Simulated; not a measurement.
A run for the program: R-CCSD(T)/aug-cc-pV(T+d)Z on SiH4 (SMILES [SiH4]). Files ending in .json are basis or fitting sets from the Basis Set Exchange.

Input:
```yaml
crystal:
  periodic: [false, false, false]
  atoms:
    - {symbol: Si, position_ang: [0.16230435, 0.04041109, 3.90100407]}
    - {symbol: H, position_ang: [1.56629797, -0.40116955, 3.74879635]}
    - {symbol: H, position_ang: [-0.71063668, -0.79061875, 3.04118753]}
    - {symbol: H, position_ang: [0.04049443, 1.45872475, 3.49779675]}
    - {symbol: H, position_ang: [-0.25490484, -0.11130408, 5.31357491]}
basis:
  gaussian:
    orbitals: aug-cc-pV_T+d_Z.json
magnetization: {spin_polarized: false}
correlation: {method: ccsd_t, electrons: outside_noble_gas}
scf: {lower_state_search: off}
```

Output:

```
Functional definition: HF
[...]
these checks for a lower state are left out or cut short: stability, starts, cluster_reference, orbital_swaps, neighbouring_geometries, increment
integrals: 0.33 GiB planned
814 factors; integrals over basis functions are off by at most 1.2e-3 eV
mean field: 0.26 GiB planned
mean field evaluation 1: about -7925.0110 eV, gradient 1.0e1 eV
mean field evaluation 2: about -7925.0112 eV, gradient 1.0e1 eV
mean field evaluation 4: about -7925.6906 eV, gradient 3.7e-1 eV
mean field evaluation 8: about -7925.6919 eV, gradient 3.8e-5 eV
mean field -7925.69194924 eV, -291.2638069076 hartree, gradient 2.3e-6 eV, S^2 0.000000; 0 other end points of the search recorded, 0 dependent functions left out
5 core orbitals not correlated
reference -7925.69194924 eV, -291.2638069076 hartree; 4, 4 occupied and 138, 138 virtual orbitals, 814 factors
second order -3.96127075 eV of doubles, -0.00000000 eV of singles
coupled cluster: 0.80 GiB planned
cycle   1  -4.54074252 eV  change   -5.8e-1 eV  update   5.4e-2
cycle   2  -4.75762655 eV  change   -2.2e-1 eV  update   1.9e-2
cycle   3  -4.76307278 eV  change   -5.4e-3 eV  update   4.4e-3
cycle   4  -4.76134632 eV  change    1.7e-3 eV  update   1.5e-3
cycle   5  -4.76102286 eV  change    3.2e-4 eV  update   4.4e-4
cycle   6  -4.76101544 eV  change    7.4e-6 eV  update   1.0e-4
cycle   7  -4.76102817 eV  change   -1.3e-5 eV  update   2.4e-5
cycle   8  -4.76103286 eV  change   -4.7e-6 eV  update   5.8e-6
perturbative correction -0.10924203 eV, -0.0040145705 hartree
Total energy: -7930.56222413 eV, -291.4427862086 hartree
Checks for a lower state left out: stability, starts, cluster_reference, orbital_swaps, neighbouring_geometries, increment
```

The calculation finished and met its thresholds.

Cost: roughly 5 core-seconds.
